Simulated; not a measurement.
Species: C6H11, charge 0, multiplicity 2. It need not be the lowest isomer of its formula. SMILES: CC(CC[CH2])=C
Coordinates optimised at B3LYP-D3(BJ)/def2-TZVP:
```
C
H 1 1.0911
H 1 1.0950 2 107.06
C 1 1.5057 2 109.75 3 118.99
C 4 1.3307 1 121.43 2 9.98
H 5 1.0832 4 121.65 1 179.67
H 5 1.0832 6 116.89 4 -179.80
C 4 1.5026 5 121.93 6 -0.09
H 8 1.0895 4 111.50 5 -2.91
H 8 1.0932 9 108.00 4 -122.70
H 8 1.0942 9 108.40 10 -115.21
C 1 1.5554 2 108.70 3 -116.70
H 12 1.0931 1 107.80 2 -65.88
H 12 1.0938 13 107.10 1 116.52
C 12 1.4831 13 110.56 14 119.78
H 15 1.0814 12 121.08 13 30.02
H 15 1.0821 16 117.58 12 -170.97
```
Charge 0, spin multiplicity 2.


Wanted: enthalpy of formation at 298 K (from the atomisation energy, B3LYP-D3(BJ)/def2-TZVP harmonic zero-point and thermal terms from the program, and the atoms' enthalpies of formation in the G2/97 table; no spin-orbit terms, and no core term in the frozen-core levels), in kJ/mol. Valence correlation only, unless marked. UHF or UKS for open shells. No spin-orbit coupling. Non-relativistic unless marked X2C. The coupled-cluster limit lacks core correlation, which all-electron functionals hold. Basis-set limits of correlation are two-point, X^-3; Hartree-Fock from the larger set. [CCSD(T)-MP2]/basis is that difference in the basis named.

| level | program | enthalpy of formation at 298 K (kJ/mol) |
|---|---|---|
| HF/cc-pVTZ | unnamed code | 1804.3 |
| HF/cc-pVQZ | unnamed code | 1796.5 |
| PBE-D4/def2-TZVPD | unnamed code + dftd4 | 11.4 |
| BLYP/def2-TZVPD | unnamed code | 254.1 |

Question: Predict the RI-MP2/CBS(cc-pVTZ,cc-pVQZ)+[CCSD(T)-MP2]/cc-pVTZ result.

Answer: 164.0 kJ/mol
